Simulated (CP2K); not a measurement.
**RM1 run of C3H6FN (SMILES C=C(N)CF)**

What is the vertical ionisation energy of C3H6FN at RM1? 

The calculation is run with CP2K 2026.2.

3 further runs of the same task are left out: 1 that didn't finish, 2 set aside as unsound or not needed.

**1. The structure to begin with**

The species is C3H6FN (11 atoms), meant as a singlet with charge 0. SMILES: `C=C(N)CF`. The coordinates come from a GFN2-xTB relaxation. This is one conformer, not always the lowest.

Bond lengths: C1–C2 1.331 Å, C2–N3 1.384 Å, C2–C4 1.506 Å, C4–F5 1.380 Å, C1–H6 1.075 Å, C1–H7 1.073 Å, N3–H8 1.009 Å, N3–H9 1.008 Å, C4–H10 1.097 Å, C4–H11 1.092 Å. Some angles: C1–C2–N3 124.4°, C1–C2–C4 121.9°, N3–C2–C4 113.6°, C2–C4–F5 110.6°, C2–C1–H6 121.4°, C2–C1–H7 121.6°, C2–N3–H8 115.0°, C2–N3–H9 115.2°, C2–C4–H10 110.9°, C2–C4–H11 111.6°.

**2. Energy and gradient at RM1**

Input file run.py:

```python
import numpy as np
from ase import Atoms
from ase.calculators.cp2k import CP2K

atoms = Atoms(['C', 'C', 'N', 'C', 'F', 'H', 'H', 'H', 'H', 'H', 'H'],
              positions=[(-0.762930, 1.283120, 0.132730),
                         (-0.075640, 0.176690, -0.139260),
                         (0.559610, -0.072320, -1.343240),
                         (-0.012460, -0.977530, 0.825490),
                         (1.292780, -1.390580, 1.002530),
                         (-0.824920, 2.091800, -0.573230),
                         (-1.300770, 1.399260, 1.054030),
                         (1.344080, -0.704420, -1.288380),
                         (0.734290, 0.740350, -1.912920),
                         (-0.556510, -1.844970, 0.433130),
                         (-0.397530, -0.701390, 1.809140)])
atoms.set_cell([14.6, 15.9, 15.7])
atoms.center()
template = """
&FORCE_EVAL
  METHOD QUICKSTEP
  &DFT
    &QS
      METHOD RM1
      EPS_DEFAULT 1.0E-10
      &SE
        &COULOMB
          CUTOFF [angstrom] 50
          RC_RANGE [angstrom] 0
        &END COULOMB
        &EXCHANGE
          CUTOFF [angstrom] 50
          RC_RANGE [angstrom] 0
        &END EXCHANGE
      &END SE
    &END QS
    &POISSON
      PERIODIC NONE
      POISSON_SOLVER ANALYTIC
    &END POISSON
    &SCF
      SCF_GUESS ATOMIC
      EPS_SCF 1.0E-07
      MAX_SCF 100
      &DIAGONALIZATION
        ALGORITHM STANDARD
      &END DIAGONALIZATION
      &MIXING
        METHOD DIRECT_P_MIXING
        ALPHA 0.4
      &END MIXING
    &END SCF
    &PRINT
      &MOMENTS
        PERIODIC F
        REFERENCE COM
        MAX_MOMENT 1
      &END MOMENTS
      &MO ON
        ENERGIES T
        OCCUPATION_NUMBERS T
        NDIGITS 6
        &EACH
          QS_SCF 0
        &END EACH
        ADD_LAST NUMERIC
      &END MO
      &HIRSHFELD OFF
      &END HIRSHFELD
    &END PRINT
  &END DFT
  &SUBSYS
  &END SUBSYS
&END FORCE_EVAL
"""
calculator = CP2K(command="cp2k.psmp -s", label="qs", inp=template, basis_set=None, basis_set_file=None, potential_file=None, pseudo_potential=None, xc=None, cutoff=None, max_scf=None, charge=None, uks=False,
            force_eval_method=None, print_level="LOW", poisson_solver=None, stress_tensor=False)
atoms.calc = calculator
e = atoms.get_potential_energy()
f = atoms.get_forces()
print(f"energy = {e:.6f} eV")
print("forces (eV/angstrom):")
for s, v in zip(atoms.get_chemical_symbols(), f):
    print(f"{s:2s} {v[0]:10.5f} {v[1]:10.5f} {v[2]:10.5f}")
```

Started as:

```bash
$ OMP_NUM_THREADS=1 python run.py
```

Standard output:

```text
energy = -1158.199731 eV
forces (eV/angstrom):
C    -0.10880    0.07813   -0.05706
C     0.11167   -0.34178    0.21529
N     0.51102    0.18924   -0.51328
C     1.88417   -0.64256    0.30790
F    -1.27350    0.46494   -0.02123
H    -0.16955    0.39370   -0.00609
H    -0.22905    0.24893    0.20358
H     0.03350   -0.04130   -0.36899
H    -0.00295   -0.05411   -0.21933
H    -0.44249   -0.33463   -0.07109
H    -0.31403    0.03946    0.53030
```

qs.out:

```text
CP2K| version string:                                       CP2K version 2026.2
 CP2K| Input file name                                                    qs.inp

 GLOBAL| Basis set file name                                           BASIS_SET
 GLOBAL| Potential file name                                           POTENTIAL
 GLOBAL| Coordinate file name                                      __STD_INPUT__
 GLOBAL| Method name                                                        CP2K
 GLOBAL| Project name                                                         qs
 GLOBAL| Run type                                                   ENERGY_FORCE
 GLOBAL| FFT library                                                       FFTW3
 GLOBAL| Diagonalization library                                       ScaLAPACK
 GLOBAL| Global print level                                                  LOW
 GLOBAL| Total number of message passing processes                             1
 GLOBAL| Number of threads for this process                                    1
 GLOBAL| CPU model name                                                  UNKNOWN

 GENERATE|  Preliminary Number of Bonds generated:                             0
 GENERATE|  Achieved consistency in connectivity generation.

 *** WARNING in qs_kind_types.F:2264 :: Information provided in the input ***
 *** file regarding BASIS for KIND <C> will be ignored!                   ***

 *** WARNING in qs_kind_types.F:2264 :: Information provided in the input ***
 *** file regarding BASIS for KIND <N> will be ignored!                   ***

 *** WARNING in qs_kind_types.F:2264 :: Information provided in the input ***
 *** file regarding BASIS for KIND <F> will be ignored!                   ***

 *** WARNING in qs_kind_types.F:2264 :: Information provided in the input ***
 *** file regarding BASIS for KIND <H> will be ignored!                   ***

[... 52 lines left out ...]
  Step     Update method      Time    Convergence         Total energy    Change
[... 21 lines left out ...]
  *** SCF run converged in    19 steps ***
[... 6 lines left out ...]
  Total energy [eV]:                                        -1158.19973139101785
[... 2 lines left out ...]
  Heat of formation [kcal/mol]:                               -37.89745344919709
[... 12 lines left out ...]
 SE_DIPOLE| Dipole type                                             non-periodic
 SE_DIPOLE| Moment [a.u.]           0.04628151      -0.14240799       0.12110478
 SE_DIPOLE| Moment [Debye]          0.11763585      -0.36196497       0.30781762
 SE_DIPOLE| Derivative [a.u.]       0.00000000       0.00000000       0.00000000

 ENERGY| Total FORCE_EVAL ( QS ) energy [hartree]            -42.563058810107535

 -------------------------------------------------------------------------------
 -                                                                             -
 -                                T I M I N G                                  -
 -                                                                             -
 -------------------------------------------------------------------------------
 SUBROUTINE                       CALLS  ASD         SELF TIME        TOTAL TIME
                                MAXIMUM       AVERAGE  MAXIMUM  AVERAGE  MAXIMUM
 CP2K                                 1  1.0    0.030    0.030    0.070    0.070
 qs_forces                            1  2.0    0.000    0.000    0.030    0.030
 qs_energies                          1  3.0    0.000    0.000    0.027    0.027
 scf_env_do_scf                       1  4.0    0.000    0.000    0.026    0.026
 scf_env_do_scf_inner_loop           19  5.0    0.001    0.001    0.026    0.026
 qs_scf_new_mos                      19  6.0    0.000    0.000    0.017    0.017
 calculate_dm_sparse                 19  7.0    0.000    0.000    0.009    0.009
 cp_dbcsr_plus_fm_fm_t               19  8.0    0.000    0.000    0.009    0.009
 dbcsr_multiply_generic              19  9.0    0.001    0.001    0.007    0.007
 rebuild_ks_matrix                   20  6.8    0.000    0.000    0.007    0.007
 build_se_fock_matrix                20  7.8    0.000    0.000    0.007    0.007
 read_input                           1  2.0    0.004    0.004    0.006    0.006
 qs_ks_update_qs_env                 19  6.0    0.000    0.000    0.006    0.006
 build_fock_matrix_coulomb           20  8.8    0.002    0.002    0.005    0.005
 qs_init_subsys                       1  2.0    0.001    0.001    0.003    0.003
 -------------------------------------------------------------------------------

 -------------------------------------------------------------------------------
```

Wall time 0.87 s (1 thread of Arm Neoverse V1, shared host).

**3. The doublet cation at the same level**

Input file cp2k_ase.py:

```python
import numpy as np
from ase import Atoms
from ase.calculators.cp2k import CP2K

atoms = Atoms(['C', 'C', 'N', 'C', 'F', 'H', 'H', 'H', 'H', 'H', 'H'],
              positions=[(-0.762930, 1.283120, 0.132730),
                         (-0.075640, 0.176690, -0.139260),
                         (0.559610, -0.072320, -1.343240),
                         (-0.012460, -0.977530, 0.825490),
                         (1.292780, -1.390580, 1.002530),
                         (-0.824920, 2.091800, -0.573230),
                         (-1.300770, 1.399260, 1.054030),
                         (1.344080, -0.704420, -1.288380),
                         (0.734290, 0.740350, -1.912920),
                         (-0.556510, -1.844970, 0.433130),
                         (-0.397530, -0.701390, 1.809140)])
atoms.set_cell([14.6, 15.9, 15.7])
atoms.center()
cp2k_input = """
&FORCE_EVAL
  METHOD QS
  &DFT
    CHARGE 1
    MULTIPLICITY 2
    UNRESTRICTED_KOHN_SHAM T
    &QS
      METHOD RM1
      EPS_DEFAULT 1.0E-10
      &SE
        &COULOMB
          CUTOFF [angstrom] 50
          RC_RANGE [angstrom] 0
        &END COULOMB
        &EXCHANGE
          CUTOFF [angstrom] 50
          RC_RANGE [angstrom] 0
        &END EXCHANGE
      &END SE
    &END QS
    &POISSON
      PERIODIC NONE
      POISSON_SOLVER ANALYTIC
    &END POISSON
    &SCF
      SCF_GUESS ATOMIC
      EPS_SCF 1.0E-07
      MAX_SCF 80
      ADDED_MOS 2
      &DIAGONALIZATION
        ALGORITHM STANDARD
      &END DIAGONALIZATION
      &MIXING
        METHOD DIRECT_P_MIXING
        ALPHA 0.4
      &END MIXING
    &END SCF
    &PRINT
      &MOMENTS
        PERIODIC F
        REFERENCE COM
        MAX_MOMENT 1
      &END MOMENTS
      &MO ON
        ENERGIES T
        OCCUPATION_NUMBERS T
        NDIGITS 6
        &EACH
          QS_SCF 0
        &END EACH
        ADD_LAST NUMERIC
      &END MO
      &HIRSHFELD OFF
      &END HIRSHFELD
    &END PRINT
  &END DFT
  &SUBSYS
  &END SUBSYS
&END FORCE_EVAL
"""
calc = CP2K(command="cp2k.psmp -s", label="qs", inp=cp2k_input, basis_set=None, basis_set_file=None, potential_file=None, pseudo_potential=None, xc=None, cutoff=None, max_scf=None, charge=None, uks=False,
            force_eval_method=None, print_level="LOW", poisson_solver=None, stress_tensor=False)
atoms.calc = calc
e = atoms.get_potential_energy()
f = atoms.get_forces()
print(f"energy = {e:.6f} eV")
print("forces (eV/angstrom):")
for s, v in zip(atoms.get_chemical_symbols(), f):
    print(f"{s:2s} {v[0]:10.5f} {v[1]:10.5f} {v[2]:10.5f}")
```

Started as:

```bash
$ OMP_NUM_THREADS=1 python cp2k_ase.py
```

Standard output:

```text
energy = -1149.911859 eV
forces (eV/angstrom):
C    -1.57182    2.40802    0.13719
C     2.34466   -3.59923   -2.29012
N     0.07548    1.71019    2.38900
C     2.27235   -1.15143    0.78225
F    -1.59000    0.70683   -0.25004
H    -0.25227    0.70038   -0.22252
H    -0.34797    0.32762    0.60061
H     0.17167   -0.92947   -0.68301
H    -0.18377    0.16242   -0.97750
H    -0.55248   -0.41777   -0.11124
H    -0.36585    0.08245    0.62537
```

qs.out:

```text
CP2K| version string:                                       CP2K version 2026.2
 CP2K| Input file name                                                    qs.inp

 GLOBAL| Basis set file name                                           BASIS_SET
 GLOBAL| Potential file name                                           POTENTIAL
 GLOBAL| Coordinate file name                                      __STD_INPUT__
 GLOBAL| Method name                                                        CP2K
 GLOBAL| Project name                                                         qs
 GLOBAL| Run type                                                   ENERGY_FORCE
 GLOBAL| FFT library                                                       FFTW3
 GLOBAL| Diagonalization library                                       ScaLAPACK
 GLOBAL| Global print level                                                  LOW
 GLOBAL| Total number of message passing processes                             1
 GLOBAL| Number of threads for this process                                    1
 GLOBAL| CPU model name                                                  UNKNOWN

 GENERATE|  Preliminary Number of Bonds generated:                             0
 GENERATE|  Achieved consistency in connectivity generation.

 *** WARNING in qs_kind_types.F:2264 :: Information provided in the input ***
 *** file regarding BASIS for KIND <C> will be ignored!                   ***

 *** WARNING in qs_kind_types.F:2264 :: Information provided in the input ***
 *** file regarding BASIS for KIND <N> will be ignored!                   ***

 *** WARNING in qs_kind_types.F:2264 :: Information provided in the input ***
 *** file regarding BASIS for KIND <F> will be ignored!                   ***

 *** WARNING in qs_kind_types.F:2264 :: Information provided in the input ***
 *** file regarding BASIS for KIND <H> will be ignored!                   ***

[... 61 lines left out ...]
  Step     Update method      Time    Convergence         Total energy    Change
[... 41 lines left out ...]
  *** SCF run converged in    39 steps ***
[... 6 lines left out ...]
  Total energy [eV]:                                        -1149.91185860914175
[... 2 lines left out ...]
  Heat of formation [kcal/mol]:                               153.22544840457897
[... 25 lines left out ...]
 SE_DIPOLE| Dipole type                                             non-periodic
 SE_DIPOLE| Moment [a.u.]           0.70563736      -1.39913866       1.34876585
 SE_DIPOLE| Moment [Debye]          1.79355109      -3.55625542       3.42822050
 SE_DIPOLE| Derivative [a.u.]       0.00000000       0.00000000       0.00000000

 ENERGY| Total FORCE_EVAL ( QS ) energy [hartree]            -42.258485076351036

 -------------------------------------------------------------------------------
 -                                                                             -
 -                                T I M I N G                                  -
 -                                                                             -
 -------------------------------------------------------------------------------
 SUBROUTINE                       CALLS  ASD         SELF TIME        TOTAL TIME
                                MAXIMUM       AVERAGE  MAXIMUM  AVERAGE  MAXIMUM
 CP2K                                 1  1.0    0.028    0.028    0.144    0.144
 qs_forces                            1  2.0    0.000    0.000    0.105    0.105
 qs_energies                          1  3.0    0.000    0.000    0.102    0.102
 scf_env_do_scf                       1  4.0    0.000    0.000    0.100    0.100
 scf_env_do_scf_inner_loop           39  5.0    0.002    0.002    0.100    0.100
 qs_scf_new_mos                      39  6.0    0.000    0.000    0.073    0.073
 calculate_dm_sparse                 78  7.0    0.000    0.000    0.045    0.045
 cp_dbcsr_plus_fm_fm_t               78  8.0    0.001    0.001    0.044    0.044
 dbcsr_multiply_generic              78  9.0    0.002    0.002    0.034    0.034
 qs_ks_update_qs_env                 39  6.0    0.000    0.000    0.022    0.022
 rebuild_ks_matrix                   40  6.9    0.000    0.000    0.022    0.022
 build_se_fock_matrix                40  7.9    0.000    0.000    0.022    0.022
 make_m2s                           156 10.0    0.001    0.001    0.017    0.017
 build_fock_matrix_coulomb           40  8.9    0.004    0.004    0.017    0.017
 dbcsr_finalize                    1377 11.2    0.003    0.003    0.012    0.012
 -------------------------------------------------------------------------------

 -------------------------------------------------------------------------------
```

Run time: 0.89 s. Hardware: 1 thread of Arm Neoverse V1, shared host.

**4. Summary of results**

At RM1:

```
                                          quantity           value
                      singlet C3H6FN: total energy    -42.56306 Eh
                     singlet C3H6FN: dipole moment          0.49 D
                       singlet C3H6FN: HOMO energy        -8.80 eV
                 singlet C3H6FN: heat of formation  -37.9 kcal/mol
                      doublet cation: total energy    -42.25849 Eh
doublet cation: HOMO energy (highest over α and β)       -16.70 eV
 doublet cation: LUMO energy (lowest over α and β)        -7.76 eV
                 doublet cation: heat of formation  153.2 kcal/mol
vertical ionisation energy (to the doublet cation)        8.288 eV
```

**Reading.** The vertical ionisation energy comes to 8.29 eV (191 kcal/mol).
